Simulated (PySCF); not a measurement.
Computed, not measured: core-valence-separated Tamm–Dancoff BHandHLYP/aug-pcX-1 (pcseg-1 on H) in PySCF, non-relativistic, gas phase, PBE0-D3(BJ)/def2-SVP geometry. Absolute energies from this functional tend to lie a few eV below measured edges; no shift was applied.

Main lines of an unknown, eV (oscillator strength): C K: 282.5 (0.059), 282.8 (0.063), 284.0 (0.063), 284.1 (0.065), 285.9 (0.010); N K: 397.3 (0.063), 397.4 (0.063). Listed: the first five lines at most of each edge with a tenth or more of its strongest line's intensity; roots within 0.03 eV on the same or equivalent atoms are summed. Only the lowest roots were sought, and the top ones are left out.

Question: Which candidate gives them?
A. `C#C/C=C/CN`
B. `C=C[C@@H](C)C#N`
C. `C=N[C@H]1CC1=C`
D. `c1[nH]c(C)cc1`

Answer: B. 

- `C=C[C@@H](C)C#N`: C K: 282.5 (0.059), 282.8 (0.063), 284.0 (0.063), 284.1 (0.065), 285.9 (0.010); N K: 397.3 (0.063), 397.4 (0.063). First C line listed at 282.5 eV, hole on the terminal =CH2 carbon (1s→π*); first N line listed at 397.3 eV, hole on the nitrile nitrogen (1s→π*).
- `C=N[C@H]1CC1=C`: C K: 282.7 (0.057), 282.8 (0.064), 282.9 (0.061), 285.3 (0.007), 285.8 (0.007); N K: 396.2 (0.063), 400.9 (0.007). First C line listed at 282.7 eV, hole on the terminal =CH2 carbon (1s→π*); first N line listed at 396.2 eV, hole on the imine nitrogen.
- `C#C/C=C/CN`: C K: 282.3 (0.063), 283.0 (0.043), 283.1 (0.060), 283.4 (0.038), 283.7 (0.095); N K: 399.2 (0.010), 399.9 (0.018), 400.3 (0.033), 401.5 (0.007), 401.9 (0.007). First C line listed at 282.3 eV, hole on the alkene CH carbon (1s→π*); first N line listed at 399.2 eV, hole on the primary amine nitrogen.
- `Cc1ccc[nH]1`: C K: 283.8 (0.050), 284.0 (0.062), 284.3 (0.061), 284.4 (0.067), 285.4 (0.012); N K: 400.1 (0.039), 400.6 (0.020), 403.0 (0.004). First C line listed at 283.8 eV, hole on the aromatic CH carbon (1s→π*); first N line listed at 400.1 eV, hole on the pyrrole-type nitrogen (1s→π*).

One conformer each; other structures than these candidates weren't tested.

Shape of the structure used: `[CH2:1]=[CH:2][C@@H:3]([CH3:4])[C:5]#[N:6]`: C1–C2–C3–C4 116°.

Cost: 4 timed runs behind this (inputs of 13 atoms) needed 17 to 47 s of wall time each, on one thread (processor not recorded).
